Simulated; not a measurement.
A set of cells, compared by their volume per atom.

Cell A: LiH (zinc blende, F-43m), 2 atoms in the cell; this is a structure built by hand that this text hasn't matched to a measured one, k-point mesh 14×14×14 on the run's own vectors.
```yaml
crystal:
  lattice:
    - [0.00000, 2.14363, 2.14363]
    - [2.14363, 0.00000, 2.14363]
    - [2.14363, 2.14363, 0.00000]
  atoms:
    - { symbol: Li, position: [0.00000, 0.00000, 0.00000] }
    - { symbol: H, position: [0.25000, 0.25000, 0.25000] }
```

Cell B: LiH (wurtzite, P6₃mc), 4 atoms in the cell; this is a structure built by hand that this text hasn't matched to a measured one, k-point mesh 12×12×8 on the run's own vectors.
```xyz
4
Lattice="3.1358 0.0000 0.0000 -1.5679 2.7157 0.0000 0.0000 0.0000 4.5333" Properties=species:S:1:pos:R:3 pbc="T T T"
Li     0.0000     1.8105     0.0931
H      1.5679     0.9052     0.4736
Li     1.5679     0.9052     2.3597
H      0.0000     1.8105     2.7402
```

Cell C: LiH (rock salt, Fm-3m), 2 atoms in the cell, k-point mesh 14×14×14 on the run's own vectors.
```
LiH
1.0
    0.00000     2.00354     2.00354
    2.00354     0.00000     2.00354
    2.00354     2.00354     0.00000
Li H
1 1
Direct
  0.00000   0.00000   0.00000
  0.50000   0.50000   0.50000
```

Plane-wave PAW calculations with the program, its default PAW set. Each column's cells are at rest at that level. The structures are the rest points that the relaxations reached, not proven lowest. The meshes named are those of the closing points. The cells printed are the PBE ones. With r2SCAN, cell B flattened in its relaxation to almost planar Li–H layers, so its r2SCAN value is no longer that of a buckled wurtzite structure. Cell C's r2SCAN relaxation left the PBE lattice unchanged, so its two equal values don't show that the functionals agree exactly.

Values (Å³):

| system | PBE | r2SCAN (own geometry) |
|---|---|---|
| A | 9.85 | 9.87 |
| B | 9.65 | 9.33 |
| C | 8.04 | 8.04 |

With PBE the value is lowest for C and highest for A. With r2SCAN (own geometry) the value is lowest for C and highest for A.
